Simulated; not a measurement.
Input for the program: R-CCSD(T)/aug-cc-pVDZ on CH5N (SMILES CN).

Input:
```yaml
crystal:
  periodic: [false, false, false]
  atoms:
    - {symbol: C, position_ang: [0.19514320, 0.64616053, 0.15493860]}
    - {symbol: N, position_ang: [-0.56010423, -0.44249955, 0.79306772]}
    - {symbol: H, position_ang: [0.98551637, 0.95849630, 0.83591643]}
    - {symbol: H, position_ang: [-0.46975874, 1.49362859, -0.01173294]}
    - {symbol: H, position_ang: [0.64670163, 0.36390524, -0.80059178]}
    - {symbol: H, position_ang: [0.05626637, -1.22401419, 0.99038360]}
    - {symbol: H, position_ang: [-1.30299013, -0.77823828, 0.19093149]}
basis:
  gaussian:
    orbitals: aug-cc-pVDZ
magnetization: {spin_polarized: false}
correlation: {method: ccsd_t, electrons: outside_noble_gas}
scf: {lower_state_search: off}
```

It printed:

```
WARN dft: RAYON_NUM_THREADS=1 ignored (pool sized by the plan → 1); use --threads N
Functional definition: HF
these checks for a lower state are left out or cut short: stability, starts, cluster_reference, orbital_swaps, neighbouring_geometries, increment
integrals: 0.10 GiB planned
885 factors; integrals over basis functions are off by at most 6.8e-4 eV
mean field: 0.15 GiB planned
mean field evaluation 1: about -2588.9479 eV, gradient 3.2e1 eV
mean field evaluation 2: about -2588.9480 eV, gradient 3.2e1 eV
mean field evaluation 4: about -2591.3300 eV, gradient 2.6e0 eV
mean field evaluation 8: about -2591.3545 eV, gradient 1.8e-4 eV
mean field -2591.35454385 eV, -95.2305230034 hartree, gradient 2.3e-6 eV, S^2 0.000000; 0 other end points of the search recorded, 0 dependent functions left out
2 core orbitals not correlated
reference -2591.35454385 eV, -95.2305230034 hartree; 7, 7 occupied and 82, 82 virtual orbitals, 885 factors
second order -9.32396296 eV of doubles, -0.00000000 eV of singles
coupled cluster: 0.30 GiB planned
cycle   1  -9.83737115 eV  change   -5.1e-1 eV  update   6.1e-2
cycle   2  -10.08300240 eV  change   -2.5e-1 eV  update   1.8e-2
cycle   3  -10.12445995 eV  change   -4.1e-2 eV  update   7.0e-3
cycle   4  -10.12382847 eV  change    6.3e-4 eV  update   1.8e-3
cycle   5  -10.12396531 eV  change   -1.4e-4 eV  update   6.6e-4
cycle   6  -10.12402709 eV  change   -6.2e-5 eV  update   2.3e-4
cycle   7  -10.12395361 eV  change    7.3e-5 eV  update   9.0e-5
cycle   8  -10.12394061 eV  change    1.3e-5 eV  update   3.6e-5
cycle   9  -10.12394001 eV  change    6.0e-7 eV  update   1.4e-5
perturbative correction -0.29054161 eV, -0.0106772074 hartree
Total energy: -2601.76902548 eV, -95.6132481439 hartree
Checks for a lower state left out: stability, starts, cluster_reference, orbital_swaps, neighbouring_geometries, increment
```

The calculation finished and met its thresholds.

Cost: very roughly 6 core-seconds.
